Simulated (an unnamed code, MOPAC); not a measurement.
Bonds to the group Y in [(C2H5Sn)12O14(OH)6]2+, five-coordinate Sn. Gas-phase values, no solvent. Each species was relaxed from one start; no search for lower structures was made at this level. In the def2 sets, heavy atoms carry core potentials. Strings in code marks are SMILES.

Quantity: electronic energy of homolysis of the metal–ligand bond (relaxed doublet parts, no counterpoise, zero-point or spin–orbit term), in eV. Semi-empirical values (MOPAC) are differences of heats of formation. In def2-SVP and cc-pVDZ the basis set superposition error makes bonds too strong.

Level 1: PBE-D3(BJ)/def2-SVP (unnamed code)
Level 2: AM1 // PBE-D3(BJ)/def2-SVP (MOPAC)
Level 3: PM3 // PBE-D3(BJ)/def2-SVP (MOPAC)
Level 4: PM7 // PBE-D3(BJ)/def2-SVP (MOPAC)

```
species                        level 2  level 3  level 4
-----------------------------  -------  -------  -------
ethyl: [(C2H5Sn)12O14(OH)6]2+     1.61     1.27     1.41
```

Question: What does level 1 give for each?

Answer: 
- ethyl: [(C2H5Sn)12O14(OH)6]2+: 2.99
